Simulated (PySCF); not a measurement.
Structure problem from calculated spectra and properties.

Formula: C5HN.

- Dipole: 4.67 D [B97-2/pcSseg-2]
- NMR, other nuclei: isotropic shieldings of nuclei other than C and H, by class: -36 (1 N) ppm [GIAO B97-2/pcSseg-2]
- Rotational structure: rotational constant B (linear): 1.343 GHz [PBE0-D3(BJ)/def2-TZVP]
- 13C NMR: chemical shifts (computed TMS as zero) by class: 111.9 (1 C), 73.0 (1 C), 71.6 (1 C), 69.4 (1 C), 52.8 (1 C) ppm [GIAO B97-2/pcSseg-2]
- 1H NMR: chemical shifts (computed TMS as zero) by class: 1.49 (1 H) ppm [GIAO B97-2/pcSseg-2]

Gas-phase values; electronic properties from PySCF, density fitting. Levels stand in brackets. Geometry: PBE0-D3(BJ)/def2-TZVP; no solvent, vibrations or thermal averaging. NMR classes are plain means over equivalent atoms (diastereotopic ones count apart unless rotation or inversion swaps them), as if these changed places fast.

Question: Give a SMILES that accounts for the data.

Answer: Numbering: `[CH:1]#[C:2][C:3]#[C:4][C:5]#[N:6]`. Its formula, C5HN, gives 6 degrees of unsaturation: 0 rings and 6 π bonds in the structure found. 5 carbons fall into 5 classes; from least to most shielded: nitrile carbon [C5] (111.9 ppm), terminal alkyne carbon [C1] (73.0 ppm), alkyne carbon [C2] (71.6 ppm), alkyne carbon [C3] (69.4 ppm), alkyne carbon [C4] (52.8 ppm). The one hydrogen (1.49 ppm): alkyne hydrogen. The other shieldings belong to: -36 ppm, nitrile nitrogen [N6]. The optimised geometry has point group C∞v and is a linear rotor. Structure: `C#CC#CC#N`. Computed isomers that give other values at the same levels: `[C-]#[N+]C#CC#C` (13C chemical shifts (computed TMS as zero) by class: 185.6 (1 C), 71.4 (1 C), 70.8 (1 C), 55.5 (1 C), 44.3 (1 C) ppm). The assignments are read from this structure; whether some other isomer fits the data as well wasn't checked.

Wall-clock times with 7 atoms in the input: B97-2/pcSseg-2 NMR shielding (2 runs), 12 to 26 s each; PBE0-D3(BJ)/def2-TZVP geometry optimisation, 58 s. They ran on one thread of Arm Neoverse N1 or Intel Xeon 6975P-C. Each time covers all that its run computed. The hosts were shared, so the times are rough.
